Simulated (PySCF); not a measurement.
Choosing a molecule for a target property.

Each SMILES stands for a single optimised conformer of the isolated species, non-relativistic unless stated. Electronic properties by PySCF.

The conformers computed, where there is a choice (atom-mapped SMILES and torsion angles):
- `[CH3:1]/[N:2]=[CH:3]\[C@H:4]1[CH2:5][CH2:6][SiH2:7]1`: N2–C3–C4–C5 176°
- `[CH3:1][O:2][C@@H:3]([CH3:4])[C@H:5]([CH3:6])[F:7]`: C1–O2–C3–C4 163°, O2–C3–C5–C6 -163°
- `[CH3:1][CH2:2][C:3]1=[C:4]([C:5]#[N:6])[CH2:7][CH2:8]1`: C1–C2–C3–C4 -1°

The conformers of `NCC1=C[C@@H]2[C@@H]3[C@H]1[C@H]23` aren't listed.

(1) Wanted: HOMO–LUMO gap above 9.9 eV (wB97X-D/def2-SVPD) and HOMO energy below -9 eV (wB97X-D/def2-SVPD), at GFN2-xTB geometries. Which candidate meets both?
A. `C/N=C\[C@H]1CC[SiH2]1`
B. `C[C@H](OC)[C@H](C)F`
C. `C#C[C+]1CCC=C1F`
D. `CCC1=C(C#N)CC1`

(2) Wanted: static isotropic polarisability between 74 au and 84 au (wB97X-D/def2-SVPD) and lowest singlet excitation above 5.4 eV (TDDFT wB97X-D/def2-SVPD), at GFN2-xTB geometries. Which candidate meets both?
A. `C#C[C+]1CCC=C1F` ([C7H6F]+)
B. `[C@H]12[C@@H]3[C@@H]([C@H]23)C=C1CN` (C7H9N)
C. `P=S` (HPS)
D. `CO[C@@H](C)[C@H](C)F` (C5H11FO)
E. `C/N=C\[C@H]1CC[SiH2]1` (C5H11NSi)
F. `Cc1cccc(C)n1` (C7H9N)
G. `CCC1=C(C#N)CC1` (C7H9N)

(3) Wanted: electronic spatial extent ⟨r²⟩ about the centre of nuclear charge between 900 bohr² and 1050 bohr² (wB97X-D/def2-SVPD) and dipole moment below 2 D (wB97X-D/def2-SVPD), at GFN2-xTB geometries. Which candidate meets both?
A. `CC1=CC=CC(C)=N1`
B. `[C@H]1([SiH2]CC1)/C=N\C`
C. `CO[C@@H](C)[C@H](C)F`
D. `CCC1=C(C#N)CC1`

Results:

(1) B. Computed values:
| species | HOMO–LUMO gap | HOMO energy |
| --- | --- | --- |
| C#C[C+]1CCC=C1F | 7.57 eV | -14.79 eV |
| CCC1=C(C#N)CC1 | 9.82 eV | -9.19 eV |
| C/N=C\[C@H]1CC[SiH2]1 | 9.97 eV | -8.55 eV |
| C[C@H](OC)[C@H](C)F | 11.75 eV | -9.31 eV |

(2) B. Computed values:
| species | static isotropic polarisability | lowest singlet excitation |
| --- | --- | --- |
| P=S (HPS) | 45.6 au | 1.52 eV |
| CO[C@@H](C)[C@H](C)F (C5H11FO) | 67.4 au | 7.69 eV |
| [C@H]12[C@@H]3[C@@H]([C@H]23)C=C1CN (C7H9N) | 80.5 au | 5.62 eV |
| C#C[C+]1CCC=C1F ([C7H6F]+) | 83.5 au | 3.21 eV |
| CCC1=C(C#N)CC1 (C7H9N) | 85.4 au | 5.93 eV |
| Cc1cccc(C)n1 (C7H9N) | 87.3 au | 5.22 eV |
| C/N=C\[C@H]1CC[SiH2]1 (C5H11NSi) | 91.2 au | 4.88 eV |

(3) A. Computed values:
```csv
species,electronic spatial extent ⟨r²⟩ about the centre of nuclear charge,dipole moment
CO[C@@H](C)[C@H](C)F,876 bohr²,1.28 D
CC1=CC=CC(C)=N1,966 bohr²,1.60 D
CCC1=C(C#N)CC1,1026 bohr²,4.75 D
[C@H]1([SiH2]CC1)/C=N\C,1069 bohr²,2.67 D
```

Timing: 7 timed runs behind this (TDDFT wB97X-D/def2-SVPD; inputs of 3 to 18 atoms) took 1.1 to 93 s of wall time each (median 48 s), on one thread of AMD EPYC or Arm Neoverse N1 (where recorded). Some hosts were shared, so the times are rough.
